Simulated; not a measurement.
Reaction: C3H3N (SMILES C=CC#N) → C3H2N (SMILES C(#N)[C]=C, doublet) + H (doublet) (the C-H bond breaks)
Each species at its own B3LYP-D3(BJ)/def2-TZVP minimum.

Property: bond dissociation energy (0 K, harmonic B3LYP-D3(BJ) zero-point energies), in kcal/mol. Radicals and triplets start from unrestricted determinants; spin-orbit coupling is neglected. CBS(X,Y): correlation extrapolated as X^-3, Hartree-Fock from the larger set. A bracket is a step between two methods taken in the basis named. Functionals run without relativity, which enters their misses. Double hybrids freeze cores in their MP2 part. '+ core + X2C': CCSD(T) terms for core correlation (cc-pwCVTZ) and scalar relativity (cc-pVTZ-DK). Where a partner has so few electrons that a lower coupled-cluster level is exact, that level stands in. The restricted determinant of C3H3N (C=CC#N, singlet) is unstable towards broken spin symmetry in at least one set run. The UHF reference of C3H2N (C=[C]C#N, doublet) is spin-contaminated (<S^2> up to 0.63 over the pure value in the sets run).

CCSD(T)/CBS(cc-pVTZ,cc-pVQZ) + [CCSDT(Q) - CCSD(T)]/cc-pVDZ + core + X2C gives 105.3 kcal/mol.

Q: How far off this value is PBE/def2-TZVPD, in which direction, and which of these levels come nearer: r2SCAN/def2-TZVPD, B3LYP/def2-TZVPD, PBE0/def2-TZVPD, B2PLYP/def2-TZVPD, CCSD(T)/CBS(cc-pVTZ,cc-pVQZ) + core + X2C?

A: PBE gives 94.8 kcal/mol, 10.5 kcal/mol below it. Differences of the others: r2SCAN/def2-TZVPD -10.6; B3LYP/def2-TZVPD -6.7; PBE0/def2-TZVPD -7.6; B2PLYP/def2-TZVPD -3.2; CCSD(T)/CBS(cc-pVTZ,cc-pVQZ) + core + X2C 1.7 kcal/mol. Nearer than PBE: B3LYP/def2-TZVPD, PBE0/def2-TZVPD, B2PLYP/def2-TZVPD, CCSD(T)/CBS(cc-pVTZ,cc-pVQZ) + core + X2C.
